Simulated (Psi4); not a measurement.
**A workflow on SiH2O (oxosilane)**

Wanted: a structure relaxation (B3LYP-D3(BJ)/cc-pVTZ), then vibrational wavenumbers, then a single-point energy (CCSD(T)/cc-pVDZ) of SiH2O (oxosilane). 

Program for the calculation: Psi4 1.11.

## 1. The molecule

SiH2O has 4 atoms, charge 0, and is taken as a singlet. SMILES: `O=[SiH2]`. All atoms were displaced at random from a relaxed shape. The run starts from this shape.

Bond lengths: O1–Si2 1.523 Å, Si2–H3 1.422 Å, Si2–H4 1.395 Å. Angles: O1–Si2–H3 119.5°, O1–Si2–H4 123.4°, H3–Si2–H4 116.9°.

## 2. A geometry optimisation at B3LYP-D3(BJ)/cc-pVTZ (density fitting) (run 1)

Contents of input.dat:

```
memory 1600 mb

molecule molecule1 {
  O     -0.61492633     0.67957008     2.66296426
  Si    -0.07603880     0.04140390    -0.09092039
  H      0.79893652    -2.41600918    -0.73462725
  H     -0.23990640     1.80090522    -2.04644678
  units au
}

set basis cc-pVTZ
set reference rks
set geom_maxiter 60

e, wfn = optimize('b3lyp-d3bj', return_wfn=True)
print_variables()
```

The run is started by

```bash
$ psi4 input.dat output.dat -n 1
```

output.dat:

```text
Psi4 1.11 release

gradient() will perform analytic gradient computation.

   => Loading Basis Set <=

    Name: CC-PVTZ
    Role: ORBITAL
    Keyword: BASIS

   => B3LYP-D3(BJ): Empirical Dispersion <=

        s6 =       1.000000
        s8 =       1.988900
        a1 =       0.398100
        a2 =       4.421100

         ---------------------------------------------------------
                                   SCF
                              RKS Reference
                        1 Threads,   1525 MiB Core
         ---------------------------------------------------------

  ==> Geometry <==

    Molecular point group: c1
    Full point group: C1

    Geometry (in Bohr), charge = 0, multiplicity = 1:

       Center              X                  Y                   Z               Mass
    ------------   -----------------  -----------------  -----------------  -----------------
         O           -0.367041063458     0.431500402670     1.853018427097    15.994914619570
         SI           0.171846466542    -0.206665777330    -0.900866222903    27.976926534650
         H            1.046821786542    -2.664078857330    -1.544573082903     1.007825032230
         H            0.007978866542     1.552835542670    -2.856392612903     1.007825032230

  Running in c1 symmetry.

  Rotational constants: A =      5.79699  B =      0.62890  C =      0.56748 [cm^-1]
  Rotational constants: A = 173789.48084  B =  18853.93225  C =  17012.49809 [MHz]
  Nuclear repulsion =   52.973102922797693

  Charge       = 0
  Multiplicity = 1
  Electrons    = 24
  Nalpha       = 12
  Nbeta        = 12

  ==> Algorithm <==

  SCF Algorithm Type is DF.
  DIIS enabled.
  MOM disabled.
  Fractional occupation disabled.
  Guess Type is SAD.
  Energy threshold   = 1.00e-08
  Density threshold  = 1.00e-08
  Integral threshold = 1.00e-12

  ==> Primary Basis <==

  Basis Set: CC-PVTZ
    Blend: CC-PVTZ
    Number of shells: 34
    Number of basis functions: 92
    Number of Cartesian functions: 104
    Spherical Harmonics?: true
    Max angular momentum: 3

  ==> DFT Potential <==

   => LibXC <=

    Version 7.1.2

   => Composite Functional: B3LYP-D3BJ2B <=

    B3LYP-d3bj2b Hyb-GGA Exchange-Correlation Functional

    Deriv               =              1
    GGA                 =           TRUE
    Meta                =          FALSE

    Exchange Hybrid     =           TRUE
    MP2 Hybrid          =          FALSE

   => Exchange Functionals <=

    0.0800   Slater exchange
    0.7200         Becke 88

   => Exact (HF) Exchange <=

    0.2000               HF

   => Correlation Functionals <=

    0.1900   Vosko, Wilk & Nusair (VWN5_RPA)
    0.8100   Lee, Yang & Parr

   => LibXC Density Thresholds  <==

    XC_HYB_GGA_XC_B3LYP:  1.00E-15

   => Molecular Quadrature <=

    Radial Scheme          =       TREUTLER
    Pruning Scheme         =           NONE
    Nuclear Scheme         =       TREUTLER

    Blocking Scheme        =         OCTREE
    BS radius alpha        =              1
    Pruning alpha          =              1
    Radial Points          =             75
    Spherical Points       =            302
    Total Points           =          87140
    Total Blocks           =            705
    Max Points             =            256
    Max Functions          =             92
    Weights Tolerance      =       1.00E-15

   => Loading Basis Set <=

    Name: (CC-PVTZ AUX)
    Role: JKFIT
    Keyword: DF_BASIS_SCF

  ==> Integral Setup <==

  DFHelper Memory: AOs need 0.019 GiB; user supplied 0.911 GiB.
  SCF_SUBTYPE=INCORE selected. In-core MEM_DF algorithm will be used.
  Using in-core AOs.

  ==> MemDFJK: Density-Fitted J/K Matrices <==

    J tasked:                   Yes
    K tasked:                   Yes
    wK tasked:                   No
    Memory [MiB]:               932
    Algorithm:                 Core
    Schwarz Cutoff:           1E-12
    Mask sparsity (%):       0.0000
    Fitting Condition:        1E-10

   => Auxiliary Basis Set <=

  Basis Set: (CC-PVTZ AUX)
    Blend: CC-PVTZ-JKFIT
    Number of shells: 82
    Number of basis functions: 260
    Number of Cartesian functions: 311
    Spherical Harmonics?: true
    Max angular momentum: 4

  Cached 100.0% of DFT collocation blocks in 0.207 [GiB].

  Minimum eigenvalue in the overlap matrix is 2.4217054711E-03.
  Reciprocal condition number of the overlap matrix is 5.1052269269E-04.
    Using symmetric orthogonalization.

  ==> Pre-Iterations <==

  SCF Guess: Superposition of Atomic Densities via on-the-fly atomic UHF (no occupation information).

   -------------------------
    Irrep   Nso     Nmo
   -------------------------
     A         92      92
   -------------------------
    Total      92      92
   -------------------------

  ==> Iterations <==

                           Total Energy        Delta E     RMS |[F,P]|

[... 2 lines left out ...]
   @DF-RKS iter   2:  -362.85791019846511    2.81320e+00   2.49470e-02 ADIIS/DIIS
[... 4 lines left out ...]
   @DF-RKS iter   7:  -365.96379922494151   -4.31884e-05   6.55328e-06 DIIS
[... 4 lines left out ...]
  Energy and wave function converged.
[... 36 lines left out ...]
    Two-Electron Energy =                 217.0361735146211970
[... 18 lines left out ...]
 Dipole X            :         -0.2735206            0.5243227            0.2508021
[... 122 lines left out ...]
	Measures of convergence in internal coordinates in au.
[... 143 lines left out ...]
   @DF-RKS iter   0:  -365.93933816239098   -3.65939e+02   1.71165e-03
[... 4 lines left out ...]
   @DF-RKS iter   5:  -365.96859847402959   -1.44670e-07   1.78721e-06 DIIS
[... 10 lines left out ...]
    Final Occupation by Irrep:
[... 12 lines left out ...]
    DFT Exchange-Correlation Energy =     -24.4098324243749367
[... 18 lines left out ...]
 Dipole Y            :          0.2802956           -0.5873784           -0.3070828
[... 95 lines left out ...]
	   Step    Total Energy     Delta E     Max Force     RMS Force      Max Disp      RMS Disp
[... 91 lines left out ...]
   @DF-RKS iter   1:  -365.96333517082002   -3.73105e-02   4.27791e-04 ADIIS/DIIS
[... 4 lines left out ...]
   @DF-RKS iter   6:  -365.96416848693934   -1.05766e-07   7.36087e-07 DIIS
[... 10 lines left out ...]
    Final Occupation by Irrep:
[... 12 lines left out ...]
    DFT Exchange-Correlation Energy =     -24.3960358113755973
[... 18 lines left out ...]
 Dipole Y            :          0.1155562           -0.5302367           -0.4146805
[... 95 lines left out ...]
	   Step    Total Energy     Delta E     Max Force     RMS Force      Max Disp      RMS Disp
[... 91 lines left out ...]
   @DF-RKS iter   1:  -365.96710751675175    8.28149e-03   1.77152e-04 ADIIS/DIIS
[... 4 lines left out ...]
   @DF-RKS iter   6:  -365.96725023183728   -1.11698e-08   1.16770e-07 DIIS
[... 10 lines left out ...]
    Final Occupation by Irrep:
[... 12 lines left out ...]
    DFT Exchange-Correlation Energy =     -24.4047772432313934
[... 18 lines left out ...]
 Dipole Y            :          0.1702931           -0.5529702           -0.3826771
[... 95 lines left out ...]
	   Step    Total Energy     Delta E     Max Force     RMS Force      Max Disp      RMS Disp
[... 91 lines left out ...]
   @DF-RKS iter   1:  -365.96872379382302    1.78612e-04   1.75730e-04 ADIIS/DIIS
[... 4 lines left out ...]
   @DF-RKS iter   6:  -365.96885982528681   -1.55495e-08   9.26713e-08 DIIS
[... 15 lines left out ...]
  @DF-RKS Final Energy:  -365.96885982533325
[... 7 lines left out ...]
    Empirical Dispersion Energy =          -0.0031126511671108
[... 18 lines left out ...]
 Dipole Z            :          1.0231921           -2.3604336           -1.3372415
[... 96 lines left out ...]
	  Convergence Criteria     1.00e-06 *    3.00e-04 *             o    1.20e-03 *             o
[... 90 lines left out ...]
   @DF-RKS iter   2:  -365.96888816570959   -8.37658e-07   9.22841e-06 DIIS
[... 4 lines left out ...]
   @DF-RKS iter   7:  -365.96888842672797   -1.98952e-12   3.69246e-09 DIIS
[... 18 lines left out ...]
    One-Electron Energy =                -609.9662253138980077
[... 4 lines left out ...]
    Total Energy =                       -365.9688884267279718
[... 104 lines left out ...]
	                                 ==> Convergence Check <==
[... 106 lines left out ...]
                           Total Energy        Delta E     RMS |[F,P]|
[... 5 lines left out ...]
   @DF-RKS iter   4:  -365.96888873354760   -2.78413e-09   1.40658e-07 DIIS
[... 33 lines left out ...]
  @DF-RKS Final Energy:  -365.96888873360945
[... 7 lines left out ...]
    Empirical Dispersion Energy =          -0.0031129522237166
[... 18 lines left out ...]
 Dipole Z            :          1.0332783           -2.3655556           -1.3322773
[... 24 lines left out ...]
  Nuclear repulsion =   52.230979421060688

   => Molecular Quadrature <=

    Radial Scheme          =       TREUTLER
    Pruning Scheme         =           NONE
    Nuclear Scheme         =       TREUTLER

    Blocking Scheme        =         OCTREE
    BS radius alpha        =              1
    Pruning alpha          =              1
    Radial Points          =             75
    Spherical Points       =            302
    Total Points           =          87152
    Total Blocks           =            706
    Max Points             =            256
    Max Functions          =             92
    Weights Tolerance      =       1.00E-15

  -Total Gradient:
     Atom            X                  Y                   Z
    ------   -----------------  -----------------  -----------------
       1       -0.000005702435     0.000013605772    -0.000004607524
       2        0.000018649690    -0.000040966470     0.000001204623
       3       -0.000000839934     0.000003314409    -0.000015643846
       4       -0.000003702110     0.000014648354    -0.000018713072

	total time  =          0 seconds =       0.00 minutes

    			-----------------------------------------

    			 OPTKING 3.0: for geometry optimizations

    			        with contributions from

    			-----------------------------------------

	                            ===> Fragment 1 <==

	 Z (Atomic Numbers)          Masses                          Geom
	       8.000000            15.994915         -0.41174030  0.46099136  1.84894255
	      14.000000            27.976927          0.19725185 -0.22085076 -0.88569945
	       1.000000             1.007825          1.06383739 -2.75227406 -1.72166707
	       1.000000             1.007825         -0.00487345  1.56675869 -3.03563667

	 - Coordinate -           - BOHR/RAD -       - ANG/DEG -
	 R(1,2)           =         2.883409           1.525834
	 R(2,3)           =         2.803198           1.483388
	 R(2,4)           =         2.803325           1.483456
[... 5 lines of this table left out ...]
	 O(4,2,1,3)       =        -0.000098          -0.005606

	        --- Internal Coordinate Step in ANG or DEG, aJ/ANG or AJ/DEG ---
	-------------------------------------------------------------------------------
	           Coordinate      Previous         Force          Change          New
	           ----------      --------        ------          ------        ------
	               R(1,2)       1.52583       -0.00008       -0.00001       1.52583
	               R(2,3)       1.48339        0.00003        0.00001       1.48340
	               R(2,4)       1.48346       -0.00015       -0.00005       1.48340
[... 5 lines of this table left out ...]
	           O(4,2,1,3)      -0.00561        0.00000        0.00519      -0.00041
	-------------------------------------------------------------------------------

	                                 ==> Convergence Check <==

	Measures of convergence in internal coordinates in au.

	Criteria marked as inactive (o), active & met (*), and active & unmet ( ).

	----------------------------------------------------------------------------------------------
	   Step    Total Energy     Delta E     Max Force     RMS Force      Max Disp      RMS Disp
	----------------------------------------------------------------------------------------------
	  Convergence Criteria     1.00e-06 *    3.00e-04 *             o    1.20e-03 *             o
	----------------------------------------------------------------------------------------------
	     7    -365.96888873   -3.07e-07 *    2.23e-05 *    1.26e-05 o    1.72e-04 *    1.01e-04 o  ~
	----------------------------------------------------------------------------------------------

Next Geometry in Ang
	Fragment 1 (Ang)

	    O  -0.2178495055   0.2438635298   0.9784331945
	   Si   0.1043325099  -0.1168044668  -0.4687227089
	    H   0.5629493429  -1.4564012277  -0.9110088980
	    H  -0.0025551647   0.8290713841  -1.6064320152

    Final optimized geometry and variables:
    Molecular point group: c1
    Full point group: C1

    Geometry (in Bohr), charge = 0, multiplicity = 1:

    O           -0.411740303415     0.460991359178     1.848942554406
    SI           0.197251854270    -0.220850755686    -0.885699451790
    H            1.063837385189    -2.752274058867    -1.721667071306
    H           -0.004873449297     1.566758691376    -3.035636673281

  Variable Map:
  ----------------------------------------------------------------------------
  "B3LYP-D3(BJ) DISPERSION CORRECTION ENERGY" =>      -0.003112952224
  "CURRENT ENERGY"                            =>    -365.968888733609
  "CURRENT REFERENCE ENERGY"                  =>    -365.968888733609
  "DD SOLVATION ENERGY"                       =>       0.000000000000
  "DFT FUNCTIONAL TOTAL ENERGY"               =>    -365.965775781386
  "DFT TOTAL ENERGY"                          =>    -365.968888733609
  "DFT VV10 ENERGY"                           =>       0.000000000000
  "DFT XC ENERGY"                             =>     -24.409387360516
  "DISPERSION CORRECTION ENERGY"              =>      -0.003112952224
  "GRID ELECTRONS ALPHA"                      =>      12.000000663291
  "GRID ELECTRONS BETA"                       =>      12.000000663291
  "GRID ELECTRONS TOTAL"                      =>      24.000001326581
  "NUCLEAR REPULSION ENERGY"                  =>      52.230979421061
  "ONE-ELECTRON ENERGY"                       =>    -609.980506861363
  "OPTIMIZATION ITERATIONS"                   =>       7.000000000000
  "PCM POLARIZATION ENERGY"                   =>       0.000000000000
  "PE ENERGY"                                 =>       0.000000000000
  "SCF ITERATION ENERGY"                      =>    -365.968888733609
  "SCF ITERATIONS"                            =>       6.000000000000
  "SCF TOTAL ENERGY"                          =>    -365.968888733609
  "TWO-ELECTRON ENERGY"                       =>     216.193139019433
  "XC GRID RADIAL POINTS"                     =>      75.000000000000
  "XC GRID SPHERICAL POINTS"                  =>     302.000000000000
  "XC GRID TOTAL POINTS"                      =>   87152.000000000000

  Array Variable Map:
  ----------------------------------------------------------------------------
  "-D GRADIENT"                               =>      -0.000023297345 ... -0.000040387229 4 by 3
  "B3LYP-D3(BJ) DISPERSION CORRECTION GRADIENT" =>      -0.000023297345 ... -0.000040387229 4 by 3
  "CURRENT DIPOLE"                            =>       0.296772577856 ... -1.332277284878 1 by 3
  "CURRENT GRADIENT"                          =>      -0.000005702435 ... -0.000018713072 4 by 3
  "DFT TOTAL GRADIENT"                        =>      -0.000005702435 ... -0.000018713072 4 by 3
  "DISPERSION CORRECTION GRADIENT"            =>      -0.000023297345 ... -0.000040387229 4 by 3
  "SCF DIPOLE"                                =>       0.296772577856 ... -1.332277284878 1 by 3
  "SCF TOTAL ENERGIES"                        =>    -365.969156272768 ... -365.968888733609 1 by 7
  "SCF TOTAL GRADIENT"                        =>      -0.000005702435 ... -0.000018713072 4 by 3

    Psi4 run time: 0:00:18.36

[set-up sections that repeat, and orbital energies of the middle runs, are left out above]
```

The script printed:

```text
Optimizer: Optimization complete!
```

Wall time 19 s (1 thread of Intel Xeon 6975P-C (Granite Rapids), shared host); peak memory 0.6 GiB.

Step by step:

| step | energy from the first frame kept (eV) | largest force (eV/Å) |
| --- | --- | --- |
| 0 | 0.0000 | 1.9165 |
| 1 | -0.1306 | 0.3984 |
| 2 | -0.0100 | 1.4255 |
| 3 | -0.0939 | 0.8069 |
| 4 | -0.1377 | 0.1006 |
| 5 | -0.1385 | 0.0113 |
| 6 | -0.1385 | 0.0023 |

After the run. Bond lengths: O1–Si2 1.526 Å, Si2–H3 1.483 Å, Si2–H4 1.483 Å. Angles: O1–Si2–H3 124.2°, O1–Si2–H4 124.1°, H3–Si2–H4 111.7°.

[end of part 1 of 2]
